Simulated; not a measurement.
Consider the formal exchange of groups at a C–C bond: `NC(S)CC=O` + `C=O` → `NC(S)C=O` + acetaldehyde.

Computed with an electronic-structure code on PBE0-D4/def2-TZVP structures; ΔE is electronic, products minus reactants. CCSD(T)/CBS is the MP2 limit (def2-TZVPP, def2-QZVPP) plus CCSD(T) − MP2 in def2-TZVPP, frozen cores. This one scheme is used for every species. Functionals use def2-TZVPP. B3LYP here is the variant with VWN-RPA as its local correlation; programs differ in this. Each species was taken in one conformer, which may not be the lowest.

**Question.** Is it downhill or uphill in electronic energy at CCSD(T)/CBS, and by how much? (An estimate is asked.)

**Answer.** The program gave: Downhill: ΔE = -7.9 kcal/mol.

**Question.** What do these levels give: B2PLYP, B3LYP, HF/def2-TZVPP, MP2/def2-TZVPP, MP2/CBS(def2), CCSD/CBS(def2)? (An estimate is asked.)

**Answer.** The program gave: B2PLYP -9.4, B3LYP -10.4, HF/def2-TZVPP -10.1, MP2/def2-TZVPP -7.6, MP2/CBS(def2) -7.6, CCSD/CBS(def2) -8.1 kcal/mol.

Largest T1 diagnostic among the species: 0.015.

In def2-TZVPP, CCSD(T) changes the Hartree–Fock value by +2.2 kcal/mol (the triples alone add +0.2 kcal/mol) and MP2 changes it by +2.5 kcal/mol. The D4 term adds +1.2 kcal/mol with B3LYP and +0.7 kcal/mol with PBE0; it sums over pairs of atoms, weighted by their polarisabilities, and B3LYP, whose exchange is more repulsive, gets the larger term.

Wall times of runs on species here (4 to 13 atoms): PBE0-D4/def2-TZVPP single point (4 runs), 0.35 to 2.4 s each on 2 to 4 threads, plus one NVIDIA H100 GPU for one of the runs; PBE0-D4/def2-TZVP relaxation (4 runs), 4.1 to 41 s each on 2 to 4 threads, plus one NVIDIA H100 GPU for one of the runs. They ran on various AMD EPYC and Arm Neoverse processors (where recorded). Some hosts and some GPUs were shared with other jobs. The program was a development build.
